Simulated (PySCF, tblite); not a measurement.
# C₅H₄O: diradical character

Aim: compute the diradical character of C₅H₄O (`OC1=C[C]C=C1`).

Computed with tblite 0.8.0 and PySCF 2.14.0 and routines of our own; the level stands in each step. Atoms count from 0.

## 1. The system as given

10 atoms, charge 0, high-spin multiplicity 3; geometry from: distance geometry.

## 2. Geometry optimisation with GFN2-xTB, multiplicity 3

What the job is given:

```
{"job": {"kind": "relax", "method": "GFN2-xTB"}, "charge": 0, "multiplicity": 3}
C     -1.336500    -1.101200     0.157400
C     -1.598600     0.372400     0.254900
C     -0.400500     0.958900     0.248900
C      0.652500    -0.044100     0.152500
O      2.022100     0.236600     0.122200
C      0.140500    -1.266600     0.096700
H     -2.564900     0.856200     0.317200
H     -0.212300     2.029700     0.306800
H      2.610800     0.159000     0.950200
H      0.686900    -2.200900     0.021900
```

On the command line:

```bash
> OMP_NUM_THREADS=1 python exch_run.py task.json out
```

This one command runs all jobs of the session in turn.

Output:

```text
step      E/eV     max force
  0    -451.37285    3.485
  1    -451.74977    1.190
  2    -451.81335    0.782
  3    -451.86405    0.668
  4    -451.91481    0.367
  5    -451.92620    0.347
  6    -451.94089    0.323
  7    -451.95453    0.449
  8    -451.96744    0.377
  9    -451.98015    0.397
 10    -452.00084    0.538
 11    -452.03104    0.764
 12    -452.07013    0.894
 13    -452.10080    1.035
 14    -452.08663    1.438
 15    -452.14182    0.492
 16    -452.15879    0.476
 17    -452.19676    0.950
 18    -452.21237    0.481
 19    -452.22992    0.339
 20    -452.23942    0.275
 21    -452.24537    0.205
 22    -452.25267    0.185
 23    -452.25585    0.161
 24    -452.25827    0.148
 25    -452.26084    0.160
 26    -452.26363    0.192
 27    -452.26658    0.193
 28    -452.26951    0.159
 29    -452.27216    0.147
 30    -452.27399    0.102
 31    -452.27559    0.098
 32    -452.27652    0.097
 33    -452.27729    0.085
 34    -452.27798    0.067
 35    -452.27848    0.056
 36    -452.27878    0.045
 37    -452.27897    0.039
 38    -452.27912    0.036
 39    -452.27927    0.038
 40    -452.27941    0.037
 41    -452.27953    0.025
 42    -452.27961    0.014
```

The steps of the relaxation: (not every step is listed)

```
step  energy from step 0 (eV)  largest force (eV/Å)
   0                   0.0000                3.4845
   1                  -0.3769                1.1899
   2                  -0.4405                0.7820
   3                  -0.4912                0.6678
   4                  -0.5420                0.3670
   5                  -0.5533                0.3468
   6                  -0.5680                0.3228
   7                  -0.5817                0.4486
   8                  -0.5946                0.3765
  10                  -0.6280                0.5385
  12                  -0.6973                0.8936
  14                  -0.7138                1.4376
  16                  -0.7859                0.4762
  18                  -0.8395                0.4808
  20                  -0.8666                0.2754
  22                  -0.8798                0.1854
  24                  -0.8854                0.1478
  26                  -0.8908                0.1919
  28                  -0.8967                0.1590
  30                  -0.9011                0.1016
  32                  -0.9037                0.0971
  34                  -0.9051                0.0666
  36                  -0.9059                0.0451
  37                  -0.9061                0.0389
  38                  -0.9063                0.0358
  39                  -0.9064                0.0384
  40                  -0.9066                0.0374
  41                  -0.9067                0.0251
  42                  -0.9068                0.0136
```

Distances of close pairs at the start and the end, largest changes first:

```csv
bond,before (Å),after (Å),change (Å)
C0–C5,1.487,1.359,-0.129
C3–C5,1.327,1.424,+0.097
C0–C1,1.500,1.432,-0.068
C3–O4,1.398,1.335,-0.063
O4–H8,1.019,0.967,-0.052
C1–C2,1.334,1.369,+0.035
C2–C3,1.457,1.432,-0.025
C2–H7,1.089,1.072,-0.016
```

The end geometry stands in the next job.

## 3. Optimising the geometry at PBE0-D3(BJ)/def2-SVP, multiplicity 3

What the job is given:

```
{"job": {"kind": "geom", "xc": "PBE0", "basis": "def2-SVP", "d3": "d3bj", "grid": 1, "mult": 3}, "charge": 0, "multiplicity": 3}
C     -1.201260    -1.047187     0.139179
C     -1.565758     0.337036     0.176014
C     -0.398337     1.043958     0.278007
C      0.677845     0.098858     0.302366
O      1.965906     0.438055     0.395367
C      0.144558    -1.218365     0.214830
H     -2.562036     0.729154     0.132507
H     -0.278082     2.108099     0.332432
H      2.524460    -0.350877     0.399984
H      0.710470    -2.129423     0.212959
```

Output:

```text
step   0  E = -267.51332825  max force = 0.013388
step   1  E = -267.51384970  max force = 0.014713
step   2  E = -267.51512100  max force = 0.006323
step   3  E = -267.51509473  max force = 0.004441
step   4  E = -267.51528105  max force = 0.001940
step   5  E = -267.51529405  max force = 0.000782
step   6  E = -267.51529602  max force = 0.000262
optimisation converged
```

Run time: 61 s. Hardware: 1 thread of Arm Neoverse N1, shared host; peak memory 0.43 GiB.

Step by step:

```csv
step,energy from step 0 (eV),largest force component (eV/Å)
0,0.0000,0.6884
1,-0.0142,0.7566
2,-0.0488,0.3251
3,-0.0481,0.2284
4,-0.0531,0.0998
5,-0.0535,0.0402
6,-0.0535,0.0135
```

Close pairs (by a distance rule), those that changed most:

| bond | before (Å) | after (Å) | change (Å) |
| --- | --- | --- | --- |
| C0–C5 | 1.359 | 1.384 | +0.025 |
| C2–C3 | 1.432 | 1.454 | +0.021 |
| C2–H7 | 1.072 | 1.090 | +0.017 |
| C1–H6 | 1.072 | 1.089 | +0.017 |
| C5–H9 | 1.073 | 1.089 | +0.016 |
| C3–C5 | 1.424 | 1.414 | -0.010 |
| C0–C1 | 1.432 | 1.442 | +0.010 |
| C3–O4 | 1.335 | 1.331 | -0.005 |

The next job starts from the end point, and lists it.

```csv
at the end point,value
point group (found at 0.08 Å tolerance),Cs
dipole moment (D),n/a
⟨S²⟩,2.026
```

## 4. Relaxing the molecule at PBE0-D3(BJ)/def2-SVP, multiplicity 1 (broken symmetry allowed)

What the job is given:

```
{"job": {"kind": "geom", "xc": "PBE0", "basis": "def2-SVP", "d3": "d3bj", "grid": 1, "mult": 1, "from_first": true, "bs": true}, "charge": 0, "multiplicity": 1}
C     -1.201788    -1.045670     0.144358
C     -1.578046     0.345418     0.179703
C     -0.401878     1.042560     0.278321
C      0.680336     0.071838     0.300955
O      1.950604     0.457941     0.389191
C      0.165971    -1.242223     0.217114
H     -2.587679     0.750458     0.137166
H     -0.261355     2.121842     0.332202
H      2.524133    -0.317885     0.393393
H      0.727466    -2.174969     0.211242
```

Output:

```text
step   0  E = -267.50532595  max force = 0.018266
step   1  E = -267.50603761  max force = 0.012612
step   2  E = -267.50628803  max force = 0.006885
step   3  E = -267.50637259  max force = 0.002936
step   4  E = -267.50643785  max force = 0.002974
step   5  E = -267.50645205  max force = 0.000428
optimisation converged
```

It took 56 s on 1 thread of Arm Neoverse N1, shared host; peak memory 0.43 GiB.

Relaxation path:

| step | energy from step 0 (eV) | largest force component (eV/Å) |
| --- | --- | --- |
| 0 | 0.0000 | 0.9393 |
| 1 | -0.0194 | 0.6485 |
| 2 | -0.0262 | 0.3540 |
| 3 | -0.0285 | 0.1510 |
| 4 | -0.0303 | 0.1529 |
| 5 | -0.0306 | 0.0220 |

Distances of close pairs at the start and the end, largest changes first:

| bond | before (Å) | after (Å) | change (Å) |
| --- | --- | --- | --- |
| C3–C5 | 1.414 | 1.454 | +0.040 |
| C2–C3 | 1.454 | 1.426 | -0.028 |
| C0–C5 | 1.384 | 1.358 | -0.026 |
| C1–C2 | 1.371 | 1.385 | +0.014 |
| C3–O4 | 1.331 | 1.328 | -0.002 |
| C2–H7 | 1.090 | 1.089 | -0.001 |
| C5–H9 | 1.089 | 1.090 | +0.001 |
| C1–H6 | 1.089 | 1.089 | +0.001 |

Where it ended (Å):

| atom | x (Å) | y (Å) | z (Å) |
| --- | --- | --- | --- |
| C0 | -1.1894 | -1.0580 | 0.1477 |
| C1 | -1.5695 | 0.3323 | 0.1838 |
| C2 | -0.3912 | 1.0543 | 0.2795 |
| C3 | 0.6756 | 0.1090 | 0.3008 |
| O4 | 1.9551 | 0.4555 | 0.3831 |
| C5 | 0.1537 | -1.2451 | 0.2175 |
| H6 | -2.5821 | 0.7318 | 0.1439 |
| H7 | -0.2714 | 2.1353 | 0.3301 |
| H8 | 2.5075 | -0.3356 | 0.3851 |
| H9 | 0.7297 | -2.1700 | 0.2120 |

```csv
at the end point,value
point group (found at 0.08 Å tolerance),Cs
dipole moment (D),n/a
⟨S²⟩,1.011
```

## 5. Diradical character: CASSCF and SC-NEVPT2/def2-SVP (2,2), geometry of multiplicity 3

Settings changed since step 4:

```diff
@@ -1,2 +1,2 @@
-{"job": {"kind": "geom", "xc": "PBE0", "basis": "def2-SVP", "d3": "d3bj", "grid": 1, "mult": 1, "from_first": true, "bs": true}, "charge": 0, "multiplicity": 1}
+{"job": {"kind": "cas", "basis": "def2-SVP", "active": "magnetic"}, "charge": 0, "high_spin_multiplicity": 3}
 C     -1.201788    -1.045670     0.144358
```

Level: CASSCF and SC-NEVPT2/def2-SVP spin states, gas phase.

Output:

```text
start orbitals: natural orbitals of the high-spin HF determinant (converged)
active space: 2 electrons in 2 orbitals, 20 closed; orbitals optimised for multiplicities 3 1
macro   0  E = -266.1698558412  dE =  0.000e+00  |g| = 1.282e-01
macro   1  E = -266.1747459283  dE = -4.890e-03  |g| = 6.358e-02
macro   2  E = -266.1776011613  dE = -2.855e-03  |g| = 5.087e-02
macro   3  E = -266.1785473820  dE = -9.462e-04  |g| = 3.858e-02
macro   4  E = -266.1791967594  dE = -6.494e-04  |g| = 2.192e-02
macro   5  E = -266.1795061430  dE = -3.094e-04  |g| = 2.108e-02
macro   6  E = -266.1797533293  dE = -2.472e-04  |g| = 1.741e-02
macro   7  E = -266.1798442803  dE = -9.095e-05  |g| = 9.225e-03
macro   8  E = -266.1798589144  dE = -1.463e-05  |g| = 2.936e-03
macro   9  E = -266.1798612088  dE = -2.294e-06  |g| = 1.558e-03
macro  10  E = -266.1798616472  dE = -4.384e-07  |g| = 7.083e-04
macro  11  E = -266.1798617931  dE = -1.459e-07  |g| = 3.710e-04
macro  12  E = -266.1798618567  dE = -6.362e-08  |g| = 3.247e-04
macro  13  E = -266.1798618891  dE = -3.238e-08  |g| = 2.050e-04
CASSCF converged, mean energy = -266.1798618891
2S+1 = 3  root 0  E(CAS) = -266.18958801  E(NEVPT2) = -266.98655346  occupations 1.000 1.000
2S+1 = 1  root 0  E(CAS) = -266.17013577  E(NEVPT2) = -266.96701591  occupations 1.002 0.998
2S+1 = 1  root 1  E(CAS) = -266.02708741  E(NEVPT2) = -267.00413152  occupations 1.962 0.038
2S+1 = 1  root 2  E(CAS) = -265.95620307  E(NEVPT2) = -266.95427121  occupations 1.962 0.038
D(spin-spin) = 0.2001 cm-1, E/D = 0.086
D(spin-orbit) = -0.0001 cm-1, D(total) = 0.2000 cm-1, E/D = 0.086
```

Run time: 6.5 s. Hardware: 1 thread of Arm Neoverse N1, shared host; peak memory 0.43 GiB.


Mulliken spin populations of the high-spin state:

```
atom  value (e)
  C0       1.14
  C1       0.17
  C2       0.12
  C3       0.44
  O4       0.07
  C5       0.05
  H6       0.00
  H7       0.00
  H8       0.00
  H9       0.00
```

## 6. Diradical character: CASSCF and SC-NEVPT2/def2-SVP (4,4), geometry of multiplicity 3

Settings changed since step 5:

```diff
@@ -1,2 +1,2 @@
-{"job": {"kind": "cas", "basis": "def2-SVP", "active": "magnetic"}, "charge": 0, "high_spin_multiplicity": 3}
+{"job": {"kind": "cas", "basis": "def2-SVP", "active": "natural", "max": 8}, "charge": 0, "high_spin_multiplicity": 3}
 C     -1.201788    -1.045670     0.144358
```

With the program's defaults for keys left out, this is: CASSCF and SC-NEVPT2/def2-SVP spin states, gas phase.

Output:

```text
start orbitals: natural orbitals of the high-spin HF determinant (converged)
active space: 4 electrons in 4 orbitals, 19 closed; orbitals optimised for multiplicities 3 1
macro   0  E = -266.2001033279  dE =  0.000e+00  |g| = 9.177e-02
macro   1  E = -266.2033329901  dE = -3.230e-03  |g| = 3.977e-02
macro   2  E = -266.2046282217  dE = -1.295e-03  |g| = 2.451e-02
macro   3  E = -266.2048660209  dE = -2.378e-04  |g| = 1.643e-02
macro   4  E = -266.2049588265  dE = -9.281e-05  |g| = 6.102e-03
macro   5  E = -266.2049714932  dE = -1.267e-05  |g| = 3.538e-03
macro   6  E = -266.2049740014  dE = -2.508e-06  |g| = 1.285e-03
macro   7  E = -266.2049743655  dE = -3.641e-07  |g| = 5.518e-04
macro   8  E = -266.2049744123  dE = -4.681e-08  |g| = 1.756e-04
CASSCF converged, mean energy = -266.2049744123
2S+1 = 3  root 0  E(CAS) = -266.21906305  E(NEVPT2) = -266.98843536  occupations 1.927 1.001 1.000 0.072
2S+1 = 3  root 1  E(CAS) = -266.10187673  E(NEVPT2) = -266.89016714  occupations 1.701 1.086 1.000 0.213
2S+1 = 1  root 0  E(CAS) = -266.19088577  E(NEVPT2) = -266.96493868  occupations 1.934 1.008 1.000 0.058
2S+1 = 1  root 1  E(CAS) = -266.13689948  E(NEVPT2) = -266.93403483  occupations 1.913 1.790 0.238 0.059
2S+1 = 1  root 2  E(CAS) = -266.07374569  E(NEVPT2) = -266.87266232  occupations 1.817 1.026 1.000 0.157
D(spin-spin) = 0.4220 cm-1, E/D = 0.015
D(spin-orbit) = 0.0026 cm-1, D(total) = 0.4246 cm-1, E/D = 0.015
```

Wall time 3.6 s (1 thread of Arm Neoverse N1, shared host); peak memory 0.43 GiB.

From this job:

```
                   quantity          value
                 J (CASSCF)      3092 cm⁻¹
                 J (NEVPT2)      2578 cm⁻¹
low less high spin (NEVPT2)  14.7 kcal/mol
         diradical index y0           1.00
               zero-field D     0.425 cm⁻¹
```

## 7. Diradical character: CASSCF and SC-NEVPT2/def2-SVP (6,6), geometry of multiplicity 3

Settings changed since step 6:

```diff
@@ -1,2 +1,2 @@
-{"job": {"kind": "cas", "basis": "def2-SVP", "active": "natural", "max": 8}, "charge": 0, "high_spin_multiplicity": 3}
+{"job": {"kind": "cas", "basis": "def2-SVP", "active": "natural", "max": 6, "thr": 0.006, "orbitals": "average"}, "charge": 0, "high_spin_multiplicity": 3}
 C     -1.201788    -1.045670     0.144358
```

With the program's defaults for keys left out, this is: CASSCF and SC-NEVPT2/def2-SVP spin states, gas phase.

Output:

```text
start orbitals: natural orbitals of the high-spin HF determinant (converged)
active space: 6 electrons in 6 orbitals, 18 closed; orbitals optimised for multiplicities 3 1
macro   0  E = -266.2316124339  dE =  0.000e+00  |g| = 1.258e-01
macro   1  E = -266.2360332685  dE = -4.421e-03  |g| = 3.582e-02
macro   2  E = -266.2364375806  dE = -4.043e-04  |g| = 1.316e-02
macro   3  E = -266.2364619901  dE = -2.441e-05  |g| = 4.487e-03
macro   4  E = -266.2364646343  dE = -2.644e-06  |g| = 2.007e-03
macro   5  E = -266.2364650152  dE = -3.809e-07  |g| = 4.163e-04
macro   6  E = -266.2364650682  dE = -5.301e-08  |g| = 1.855e-04
CASSCF converged, mean energy = -266.2364650682
2S+1 = 3  root 0  E(CAS) = -266.24940575  E(NEVPT2) = -266.99118021  occupations 1.937 1.900 1.012 1.000 0.084 0.067
2S+1 = 3  root 1  E(CAS) = -266.19386730  E(NEVPT2) = -266.93932838  occupations 1.921 1.823 1.037 1.000 0.119 0.100
2S+1 = 1  root 0  E(CAS) = -266.22352439  E(NEVPT2) = -266.96852318  occupations 1.938 1.900 1.013 1.000 0.080 0.070
2S+1 = 1  root 1  E(CAS) = -266.18621252  E(NEVPT2) = -266.93571515  occupations 1.931 1.859 1.027 1.000 0.107 0.077
2S+1 = 1  root 2  E(CAS) = -266.17781159  E(NEVPT2) = -266.93641874  occupations 1.924 1.852 1.826 0.257 0.076 0.064
D(spin-spin) = 0.4419 cm-1, E/D = 0.026
D(spin-orbit) = 0.0031 cm-1, D(total) = 0.4450 cm-1, E/D = 0.026
```

Wall time 4.2 s (1 thread of Arm Neoverse N1, shared host); peak memory 0.43 GiB.

Key values:

| quantity | value |
| --- | --- |
| J (CASSCF) | 2840 cm⁻¹ |
| J (NEVPT2) | 2486 cm⁻¹ |
| low less high spin (NEVPT2) | 14.2 kcal/mol |
| diradical index y0 | 1.00 |
| zero-field D | 0.445 cm⁻¹ |

## 8. Diradical character: HF/def2-SVP, geometry of multiplicity 3

Settings changed since step 7:

```diff
@@ -1,2 +1,2 @@
-{"job": {"kind": "cas", "basis": "def2-SVP", "active": "natural", "max": 6, "thr": 0.006, "orbitals": "average"}, "charge": 0, "high_spin_multiplicity": 3}
+{"job": {"kind": "bs", "xc": "HF", "basis": "def2-SVP", "rks": true, "grid": 1}, "charge": 0, "high_spin_multiplicity": 3}
 C     -1.201788    -1.045670     0.144358
```

Method: HF/def2-SVP high-spin, broken-symmetry and restricted single points, gas phase.

Output:

```text
high-spin state, multiplicity 3
final grid: 88736 points
cycle   1  E = -266.0741520304  dE =  1.661e+00  |g| = 4.134e-01  |ddm| = 2.537e+00
cycle   2  E = -266.1785506965  dE = -1.044e-01  |g| = 1.897e-01  |ddm| = 6.752e-01
cycle   3  E = -266.1986935514  dE = -2.014e-02  |g| = 7.501e-02  |ddm| = 2.732e-01
cycle   4  E = -266.2054321861  dE = -6.739e-03  |g| = 3.159e-02  |ddm| = 1.458e-01
cycle   5  E = -266.2078092152  dE = -2.377e-03  |g| = 2.252e-02  |ddm| = 7.555e-02
cycle   6  E = -266.2095810958  dE = -1.772e-03  |g| = 1.340e-02  |ddm| = 8.094e-02
cycle   7  E = -266.2105095784  dE = -9.285e-04  |g| = 6.327e-03  |ddm| = 8.165e-02
cycle   8  E = -266.2106761318  dE = -1.666e-04  |g| = 2.904e-03  |ddm| = 3.522e-02
cycle   9  E = -266.2107078651  dE = -3.173e-05  |g| = 2.104e-03  |ddm| = 1.207e-02
cycle  10  E = -266.2107230061  dE = -1.514e-05  |g| = 1.756e-03  |ddm| = 6.050e-03
cycle  11  E = -266.2107395368  dE = -1.653e-05  |g| = 1.691e-03  |ddm| = 6.368e-03
cycle  12  E = -266.2107533312  dE = -1.379e-05  |g| = 1.658e-03  |ddm| = 5.427e-03
cycle  13  E = -266.2107798624  dE = -2.653e-05  |g| = 1.626e-03  |ddm| = 1.065e-02
cycle  14  E = -266.2108300010  dE = -5.014e-05  |g| = 1.552e-03  |ddm| = 2.096e-02
cycle  15  E = -266.2109787145  dE = -1.487e-04  |g| = 1.193e-03  |ddm| = 7.399e-02
cycle  16  E = -266.2110434737  dE = -6.476e-05  |g| = 7.051e-04  |ddm| = 5.477e-02
cycle  17  E = -266.2110417253  dE =  1.748e-06  |g| = 6.551e-04  |ddm| = 4.227e-03
cycle  18  E = -266.2110484291  dE = -6.704e-06  |g| = 7.623e-04  |ddm| = 4.945e-02
cycle  19  E = -266.2110530037  dE = -4.575e-06  |g| = 1.965e-04  |ddm| = 2.567e-02
cycle  20  E = -266.2110536195  dE = -6.158e-07  |g| = 1.179e-04  |ddm| = 9.301e-03
cycle  21  E = -266.2110537060  dE = -8.652e-08  |g| = 4.149e-05  |ddm| = 2.976e-03
cycle  22  E = -266.2110537143  dE = -8.284e-09  |g| = 2.325e-05  |ddm| = 1.300e-03
converged SCF energy = -266.2110537143

broken-symmetry state, M_S = 0, start: spins of the second site flipped
final grid: 40968 points
cycle   1  E = -266.1828726005  dE = -1.302e-02  |g| = 4.433e-02  |ddm| = 2.620e-01
cycle   2  E = -266.1860968967  dE = -3.224e-03  |g| = 2.449e-02  |ddm| = 1.042e-01
cycle   3  E = -266.1877138588  dE = -1.617e-03  |g| = 1.456e-02  |ddm| = 7.579e-02
cycle   4  E = -266.1882304173  dE = -5.166e-04  |g| = 8.049e-03  |ddm| = 4.047e-02
cycle   5  E = -266.1884941839  dE = -2.638e-04  |g| = 4.144e-03  |ddm| = 4.001e-02
cycle   6  E = -266.1885442777  dE = -5.009e-05  |g| = 2.415e-03  |ddm| = 1.430e-02
cycle   7  E = -266.1885732698  dE = -2.899e-05  |g| = 1.334e-03  |ddm| = 1.499e-02
cycle   8  E = -266.1885803820  dE = -7.112e-06  |g| = 1.079e-03  |ddm| = 4.784e-03
cycle   9  E = -266.1885868848  dE = -6.503e-06  |g| = 9.650e-04  |ddm| = 4.625e-03
cycle  10  E = -266.1885926457  dE = -5.761e-06  |g| = 9.157e-04  |ddm| = 4.135e-03
cycle  11  E = -266.1886048880  dE = -1.224e-05  |g| = 8.526e-04  |ddm| = 9.193e-03
cycle  12  E = -266.1886147383  dE = -9.850e-06  |g| = 8.118e-04  |ddm| = 7.814e-03
cycle  13  E = -266.1886330927  dE = -1.835e-05  |g| = 7.548e-04  |ddm| = 1.555e-02
cycle  14  E = -266.1886579458  dE = -2.485e-05  |g| = 6.714e-04  |ddm| = 2.350e-02
cycle  15  E = -266.1886897756  dE = -3.183e-05  |g| = 6.030e-04  |ddm| = 3.584e-02
cycle  16  E = -266.1887108672  dE = -2.109e-05  |g| = 5.126e-04  |ddm| = 2.997e-02
cycle  17  E = -266.1887306622  dE = -1.979e-05  |g| = 2.832e-04  |ddm| = 4.123e-02
cycle  18  E = -266.1887360910  dE = -5.429e-06  |g| = 3.658e-04  |ddm| = 3.085e-02
cycle  19  E = -266.1887354773  dE =  6.137e-07  |g| = 3.566e-04  |ddm| = 9.683e-03
cycle  20  E = -266.1887364727  dE = -9.954e-07  |g| = 6.757e-05  |ddm| = 1.085e-02
cycle  21  E = -266.1887365034  dE = -3.071e-08  |g| = 2.989e-05  |ddm| = 2.084e-03
cycle  22  E = -266.1887365039  dE = -5.220e-10  |g| = 2.817e-05  |ddm| = 2.279e-04
converged SCF energy = -266.1887365039

<S^2> high spin = 2.1731, broken symmetry = 1.0564
E(HS) - E(BS) = -4898.06 cm-1
J_noodleman = 4898.06 cm-1
J_unprojected = 2449.03 cm-1
J_yamaguchi = 4385.92 cm-1

restricted closed-shell singlet
final grid: 40968 points
cycle   1  E = -266.1115647852  dE = -4.200e-02  |g| = 3.108e-01  |ddm| = 1.463e+00
cycle   2  E = -266.1235456537  dE = -1.198e-02  |g| = 2.255e-01  |ddm| = 6.570e-01
cycle   3  E = -266.1372483795  dE = -1.370e-02  |g| = 2.009e-02  |ddm| = 2.733e-01
cycle   4  E = -266.1374803974  dE = -2.320e-04  |g| = 8.873e-03  |ddm| = 3.439e-02
cycle   5  E = -266.1376055489  dE = -1.252e-04  |g| = 4.767e-03  |ddm| = 3.102e-02
cycle   6  E = -266.1376465416  dE = -4.099e-05  |g| = 2.709e-03  |ddm| = 1.814e-02
cycle   7  E = -266.1376648102  dE = -1.827e-05  |g| = 1.679e-03  |ddm| = 1.234e-02
cycle   8  E = -266.1376739142  dE = -9.104e-06  |g| = 6.093e-04  |ddm| = 1.238e-02
cycle   9  E = -266.1376749291  dE = -1.015e-06  |g| = 1.895e-04  |ddm| = 4.944e-03
cycle  10  E = -266.1376749656  dE = -3.645e-08  |g| = 8.064e-05  |ddm| = 6.309e-04
cycle  11  E = -266.1376749734  dE = -7.777e-09  |g| = 2.954e-05  |ddm| = 4.026e-04
converged SCF energy = -266.1376749734
```

It took 4.2 s on 1 thread of Arm Neoverse N1, shared host; peak memory 0.43 GiB.

The high-spin determinant is itself spin-contaminated (⟨S²⟩ 2.17 against 2.00), which the projection doesn't allow for.

From this job:

| quantity | value |
| --- | --- |
| J (Yamaguchi) | 4386 cm⁻¹ |
| low less high spin, projected | 27.3 kcal/mol |
| closed shell less high spin (no spin gap: the broken-symmetry state lies far lower) | 46.0 kcal/mol |

[end of part 1 of 4]
